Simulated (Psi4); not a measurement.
# DSD-PBEP86/6-31G(d) (density fitting for correlation, spherical functions) run of C4H7ClO (2-chloroethyl vinyl ether)

What is the energy change on altering one bond length of C4H7ClO (2-chloroethyl vinyl ether) at DSD-PBEP86/6-31G* (density fitting for correlation, spherical functions)? 

The results are computed with Psi4 1.11.

1 further run of the same task is left out (set aside as unsound or not needed). Runs told in other sessions of the task aren't counted.

## Step 1: The molecule

C4H7ClO has 13 atoms, charge 0, and is taken as a singlet. As SMILES, `C=COCCCl`. The shape is that of a PBE0-D4/def2-TZVP optimisation. This is one conformer, not always the lowest.

Bond lengths: C1–C2 1.328 Å, C2–O3 1.347 Å, O3–C4 1.410 Å, C4–C5 1.508 Å, C5–Cl6 1.776 Å, C1–H7 1.081 Å, C1–H8 1.081 Å, C2–H9 1.084 Å, C4–H10 1.096 Å, C4–H11 1.096 Å, C5–H12 1.089 Å, C5–H13 1.089 Å. Some angles: C1–C2–O3 127.8°, C2–O3–C4 116.6°, O3–C4–C5 106.6°, C4–C5–Cl6 109.5°, C1–C2–H9 122.1°, O3–C2–H9 110.1°, C2–C1–H7 118.6°, C2–C1–H8 123.7°, O3–C4–H10 110.5°, O3–C4–H11 110.5°.

## Step 2: A single-point energy at DSD-PBEP86/6-31G(d) (density fitting for correlation, spherical functions)

The input, job.json:

```json
{
 "schema_name": "qcschema_input",
 "schema_version": 1,
 "molecule": {
  "schema_name": "qcschema_molecule",
  "schema_version": 2,
  "symbols": ["C", "C", "O", "C", "C", "Cl", "H", "H", "H", "H", "H", "H", "H"],
  "geometry": [4.07035669, -0.45037843, 1.0715881, 2.87072075, 1.48660975, 0.01729099, 0.40339984, 1.653208, -0.58919771, -1.10437484, -0.47498266, -0.04678962, -3.75235358, 0.16544552, -0.88552566, -5.78481072, -2.43236098, -0.26524196, 6.07220026, -0.27862122, 1.43855401, 3.15623947, -2.20302382, 1.58929747, 3.83750464, 3.22328695, -0.48186126, -1.06665591, -0.89230978, 1.98179358, -0.4036455, -2.13824401, -1.06332999, -4.48101307, 1.79384142, 0.13972635, -3.81758692, 0.54751035, -2.9062854],
  "molecular_charge": 0,
  "molecular_multiplicity": 1,
  "fix_symmetry": "c1"
 },
 "driver": "energy",
 "model": {
  "method": "dsd-pbep86",
  "basis": "6-31G*"
 },
 "keywords": {
  "reference": "rks",
  "puream": true,
  "e_convergence": 1e-09,
  "d_convergence": 1e-08,
  "scf_type": "pk",
  "dft_radial_points": 99,
  "dft_spherical_points": 590,
  "num_frozen_docc": 10
 }
}
```

Started as:

```bash
$ psi4 --qcschema job.json -n 1 --memory 2200MB
```

stdout:

```text
[...]
  Running in c1 symmetry.
[...]
  Nuclear repulsion =  277.781626127264133
[...]
  Multiplicity = 1
[...]
  Nalpha       = 28
  Nbeta        = 28
[...]
    Number of basis functions: 102
[...]
   @RKS iter   1:  -690.61718320801151   -5.77172e-01   3.97711e-03 ADIIS/DIIS
[...]
   @RKS iter  12:  -690.71199995513814   -3.29692e-12   6.12300e-09 DIIS
[...]
    Orbital Energies [Eh]
    ---------------------
    Doubly Occupied:
       1A   -103.660553     2A    -20.106888     3A    -10.928779
       4A    -10.926315     5A    -10.925147     6A    -10.846298
       7A    -10.174658     8A     -7.741090     9A     -7.735510
      10A     -7.735394    11A     -1.313911    12A     -1.061787
      13A     -0.956743    14A     -0.905036    15A     -0.795825
      16A     -0.720923    17A     -0.639530    18A     -0.637071
      19A     -0.608660    20A     -0.548419    21A     -0.532655
      22A     -0.513829    23A     -0.486242    24A     -0.459781
      25A     -0.451298    26A     -0.399811    27A     -0.396703
      28A     -0.315734
[...]
  @RKS Final Energy:  -690.71199995513814
   => Energetics <=
    Nuclear Repulsion Energy =            277.7816261272641327
    One-Electron Energy =               -1499.5453093497767441
    Two-Electron Energy =                 548.4508192745907991
    DFT Exchange-Correlation Energy =     -17.3991360072164092
    Empirical Dispersion Energy =           0.0000000000000000
    VV10 Nonlocal Energy =                  0.0000000000000000
    Total Energy =                       -690.7119999551381397
[...]
 Multipole Moments:
 ------------------------------------------------------------------------------------
     Multipole            Electronic (a.u.)      Nuclear  (a.u.)        Total (a.u.)
 ------------------------------------------------------------------------------------
 L = 1.  Multiply by 2.5417464519 to convert [e a0] to [Debye]
 Dipole X            :         -8.6932324            9.1640743            0.4708420
 Dipole Y            :         -2.3158529            2.6145007            0.2986478
 Dipole Z            :         -0.9472433            0.9278683           -0.0193750
 Magnitude           :                                                    0.5579051
[...]
```

The result, in JSON:

```text
{
 "driver": "energy",
 "model": {
  "method": "dsd-pbep86",
  "basis": "6-31G*"
 },
 "success": true,
 "return_result": -691.1402035966353,
 "properties": {
  "calcinfo_nbasis": 102,
  "calcinfo_nmo": 102,
  "calcinfo_nalpha": 28,
  "calcinfo_nbeta": 28,
  "calcinfo_natom": 13,
  "nuclear_repulsion_energy": 277.7816261272641,
  "return_energy": -691.1402035966353,
  "scf_one_electron_energy": -1499.5453093497767,
  "scf_two_electron_energy": 548.4508192745908,
  "scf_xc_energy": -17.39913600721641,
  "scf_dipole_moment": [0.4708419897375187, 0.2986477908013372, -0.019374987532481125],
  "scf_total_energy": -690.7119999551381,
  "scf_iterations": 12
 }
}
```

Run time: 29 s. Hardware: 1 thread of AMD EPYC 7B13 (Zen 3), shared host; peak memory 1 GiB.

## Step 3: The distorted shape

The input, c4h7clo.xyz:

```xyz
13
C4H7ClO
C      2.164297    -0.298987     0.887879
C      1.529477     0.726023     0.329969
O      0.223827     0.814183     0.009029
C     -0.574053    -0.312007     0.296059
C     -1.975303     0.026893    -0.147781
Cl    -3.050833    -1.347807     0.180459
H      3.223627    -0.208097     1.082069
H      1.680567    -1.226447     1.161839
H      2.041077     1.645033     0.065829
H     -0.554093    -0.532847     1.369539
H     -0.203243    -1.192167    -0.241871
H     -2.360893     0.888603     0.394759
H     -2.020180     0.289730    -1.537940
```

The input, job.py:

```python
import psi4

psi4.set_memory(2200000000)
psi4.set_num_threads(1)
psi4.set_output_file('output.dat', False)

with open('c4h7clo.xyz') as f:
    atoms = ''.join(f.readlines()[2:])
mol = psi4.geometry('0 1\n' + atoms + 'symmetry c1\nno_reorient\nno_com')

options = {'basis': '6-31G*', 'reference': 'rks', 'puream': True, 'e_convergence': 1e-09, 'd_convergence': 1e-08, 'scf_type': 'pk', 'dft_radial_points': 99, 'dft_spherical_points': 590, 'num_frozen_docc': 10}
psi4.set_options(options)

e, wfn = psi4.energy("dsd-pbep86", molecule=mol, return_wfn=True)
print('E =', round(e, 9))
```

Started as:

```bash
$ python job.py
```

output.dat:

```text
[...]
  Running in c1 symmetry.
[...]
  Nuclear repulsion =  276.375735559894338
[...]
  Multiplicity = 1
[...]
  Nalpha       = 28
  Nbeta        = 28
[...]
    Number of basis functions: 102
[...]
   @RKS iter   1:  -690.57278575074997   -6.92407e-01   3.96755e-03 DIIS/ADIIS
[...]
   @RKS iter  12:  -690.66993840083342   -2.02817e-10   9.27151e-09 DIIS
[...]
    Orbital Energies [Eh]
    ---------------------
    Doubly Occupied:
       1A   -103.664307     2A    -20.107023     3A    -10.955707
       4A    -10.931967     5A    -10.926581     6A    -10.846569
       7A    -10.178235     8A     -7.744698     9A     -7.739045
      10A     -7.738944    11A     -1.314133    12A     -1.059825
      13A     -0.957223    14A     -0.904466    15A     -0.780566
      16A     -0.719704    17A     -0.639932    18A     -0.627120
      19A     -0.607192    20A     -0.540134    21A     -0.520523
      22A     -0.505167    23A     -0.485561    24A     -0.459960
      25A     -0.448341    26A     -0.401898    27A     -0.385346
      28A     -0.315931
[...]
  @RKS Final Energy:  -690.66993840083342
   => Energetics <=
    Nuclear Repulsion Energy =            276.3757355598943377
    One-Electron Energy =               -1496.7058418773140147
    Two-Electron Energy =                 547.0312650071830376
    DFT Exchange-Correlation Energy =     -17.3710970905967486
    Empirical Dispersion Energy =           0.0000000000000000
    VV10 Nonlocal Energy =                  0.0000000000000000
    Total Energy =                       -690.6699384008334164
[...]
 Multipole Moments:
 ------------------------------------------------------------------------------------
     Multipole            Electronic (a.u.)      Nuclear  (a.u.)        Total (a.u.)
 ------------------------------------------------------------------------------------
 L = 1.  Multiply by 2.5417464519 to convert [e a0] to [Debye]
 Dipole X            :         78.7015206          -78.2349923            0.4665283
 Dipole Y            :         30.2662632          -30.0162492            0.2500141
 Dipole Z            :        -25.6918270           25.7588852            0.0670582
 Magnitude           :                                                    0.5335284
[...]
```

Standard output:

```text
E = -691.101902508
```

It took 30 s on 1 thread of AMD EPYC 7B13 (Zen 3), shared host; peak memory 1 GiB.

## Step 4: What came out

Level: DSD-PBEP86/6-31G* (density fitting for correlation, spherical functions), 10 core orbitals frozen.

```
                                                          quantity          value
                                         first shape: total energy  -691.14020 Eh
                    first shape: HOMO energy (SCF part's orbitals)       -8.59 eV
                    first shape: LUMO energy (SCF part's orbitals)        3.65 eV
                  first shape: HOMO–LUMO gap (SCF part's orbitals)       12.24 eV
                                     distorted shape: total energy  -691.10190 Eh
                distorted shape: HOMO energy (SCF part's orbitals)       -8.60 eV
                distorted shape: LUMO energy (SCF part's orbitals)        3.18 eV
              distorted shape: HOMO–LUMO gap (SCF part's orbitals)       11.77 eV
energy change with the C5–H13 bond stretched from 1.089 to 1.415 Å       1.042 eV
```

In words: With the C5–H13 bond stretched from 1.089 to 1.415 Å the energy rises by 1.04 eV (101 kJ/mol). The first shape isn't relaxed at this level, so the change isn't measured from a minimum.
